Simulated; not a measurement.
```yaml
crystal:
  periodic: [false, false, false]
  atoms:
    - {symbol: C, position_ang: [-2.389531, 1.645100, 3.269362]}
    - {symbol: C, position_ang: [0.727422, 1.570224, 2.072028]}
    - {symbol: C, position_ang: [1.558259, -1.390883, 0.747173]}
    - {symbol: N, position_ang: [-0.316742, -2.217096, -1.699715]}
    - {symbol: C, position_ang: [0.285494, -0.625381, -4.386130]}
    - {symbol: H, position_ang: [-3.973824, 1.108463, 1.547195]}
    - {symbol: H, position_ang: [-2.935310, 3.810066, 4.158604]}
    - {symbol: H, position_ang: [-2.670729, 0.033513, 5.035009]}
    - {symbol: H, position_ang: [2.305573, 2.069138, 3.822584]}
    - {symbol: H, position_ang: [1.014437, 3.302298, 0.421369]}
    - {symbol: H, position_ang: [3.905051, -1.334030, 0.111908]}
    - {symbol: H, position_ang: [1.331185, -3.085628, 2.444736]}
    - {symbol: H, position_ang: [-0.138859, -4.401332, -2.068684]}
    - {symbol: H, position_ang: [2.624866, -0.658092, -5.037080]}
    - {symbol: H, position_ang: [-0.367187, 1.677183, -4.158582]}
    - {symbol: H, position_ang: [-1.010482, -1.553702, -6.182313]}
basis:
  gaussian: {orbitals: def2-SVPD}
hamiltonian: {xc: {name: wB97M-V}}
output: {forces: true}
```

```sh
$ dft run in.yaml --threads 4 --pin off --events-out ev --progress --plain --max-ram 10444MiB
```

Output, abridged:

```
Functional definition: wB97M-V
1555 factors; their error is unknown
685 factors; integrals over basis functions are off by at most 9.3e-6 eV
mean field evaluation 1: about -5702.4994 eV, gradient 8.9e1 eV
mean field evaluation 2: about -5232.9584 eV, gradient 2.2e2 eV
mean field evaluation 4: about -5679.5413 eV, gradient 9.6e1 eV
mean field evaluation 8: about -5734.3061 eV, gradient 3.4e0 eV
mean field evaluation 16: about -5735.2634 eV, gradient 1.0e-3 eV
mean field -5735.26345001 eV, -210.7670442865 hartree, gradient 5.7e-6 eV, S^2 0.000000; 2 other end points of the search recorded, 0 dependent functions left out
reference -5735.26355079 eV, -210.7670479902 hartree; 21, 21 occupied and 167, 167 virtual orbitals, 1555 factors
Total energy: -5735.26355079 eV, -210.7670479902 hartree
Atom 0 at    -2.389531     1.645100     3.269362 Å, force    -2.160863    -0.038522     0.967497 eV/Å
Atom 1 at     0.727422     1.570224     2.072028 Å, force     1.776966     2.317764     0.122982 eV/Å
Atom 2 at     1.558259    -1.390883     0.747173 Å, force     1.930988    -1.598022     1.130439 eV/Å
Atom 3 at    -0.316742    -2.217096    -1.699715 Å, force     0.552462    -3.013230    -0.616226 eV/Å
Atom 4 at     0.285494    -0.625381    -4.386130 Å, force     0.153402     1.094905    -2.055564 eV/Å
Atom 5 at    -3.973824     1.108463     1.547195 Å, force     1.484190     0.477326     1.494854 eV/Å
Atom 6 at    -2.935310     3.810066     4.158604 Å, force     0.583396    -2.108997    -0.866993 eV/Å
Atom 7 at    -2.670729     0.033513     5.035009 Å, force     0.317804     1.613119    -1.754987 eV/Å
Atom 8 at     2.305573     2.069138     3.822584 Å, force    -1.719112    -0.468487    -2.053282 eV/Å
Atom 9 at     1.014437     3.302298     0.421369 Å, force    -0.221089    -1.905691     1.932217 eV/Å
Atom 10 at     3.905051    -1.334030     0.111908 Å, force    -2.531170    -0.212029     0.739397 eV/Å
Atom 11 at     1.331185    -3.085628     2.444736 Å, force     0.389645     1.851220    -1.951098 eV/Å
Atom 12 at    -0.138859    -4.401332    -2.068684 Å, force    -0.269736     3.227387     0.538297 eV/Å
Atom 13 at     2.624866    -0.658092    -5.037080 Å, force    -2.130962    -0.034802     0.650653 eV/Å
Atom 14 at    -0.367187     1.677183    -4.158582 Å, force     0.549017    -2.091846    -0.110285 eV/Å
Atom 15 at    -1.010482    -1.553702    -6.182313 Å, force     1.295062     0.889907     1.832098 eV/Å
Dipole moment:    -0.084526    -0.402797    -0.307011 e Å
```

(1) Something in this input is off. What?

Results:

(1) The geometry is stretched to more than twice its size. Self-consistency was reached. The result belongs to that input, not to the molecule as meant.
